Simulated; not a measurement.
Gas-phase electronic energies from the program, PBE0-D4/def2-TZVP geometries. CCSD(T)/CBS adds triple-zeta CCSD(T) − MP2 to the extrapolated MP2 energy (def2 sets, frozen cores). This one scheme is used for every species. DFT in def2-TZVPP. HSE06 is defined as in plane-wave codes. One conformer a species, not always the lowest.

Consider the formal loss of a carbene: `OC(O)(F)CF` → `[CH]F` + `OC(O)F`.

```tsv
level	ΔE (kJ/mol)
B97M-V	397.0
r2SCANh-D4	416.9
HSE06-D4	413.2
PBE-QIDH	416.6
BLYP	359.1
LC-ωPBE	412.2
MP2/def2-SVP	423.9
CCSD(T)/def2-SVP	398.4
```

Q: What does CCSD(T)/CBS give? (Best estimate.)

A: the program gave: +391.9 kJ/mol. The listed levels differ from it by 5.1, 25.0, 21.3, 24.7, -32.8, 20.3, 32.0, 6.5 kJ/mol.

Largest T1 diagnostic among the species: 0.018.

From BLYP to BHLYP (50 % exact exchange), in def2-TZVPP and without D4, ΔE moves by +30.0 kJ/mol. The D4 term adds +10.8 kJ/mol with B3LYP and +5.8 kJ/mol with PBE0; it sums over pairs of atoms, weighted by their polarisabilities, and B3LYP, whose exchange is more repulsive, gets the larger term. Leaving LDA and LC-ωPBE aside and taking each functional with its dispersion term where it has one, the values, not all of them listed here, spread over 45.6 kJ/mol, from BLYP-D4 to r2SCAN0-D4. LDA lies +66.2 kJ/mol from PBE without D4.

B3LYP here is the variant with VWN-RPA as its local correlation; programs differ in this.

CCSD(T)/CBS has its own doubt, a few kJ/mol and more with outer-core shells, so smaller differences from it don't rank the levels.

Wall-clock times of runs on species here (3 to 10 atoms): PBE0-D4/def2-TZVPP single point (3 runs), 0.71 to 2.1 s each; CCSD(T)/def2-SVP single point (3 runs), 0.46 to 8 s each; B97M-V/def2-TZVPP single point (3 runs), 1.6 to 8.5 s each; PBE0-D4/def2-TZVP vibrational analysis (3 runs), 5.5 s to 2.2 min each. They ran on 2 to 4 threads of AMD EPYC 9R45 or Arm Neoverse V1 (where recorded). Some hosts were shared, so the times are rough. The program was a development build.
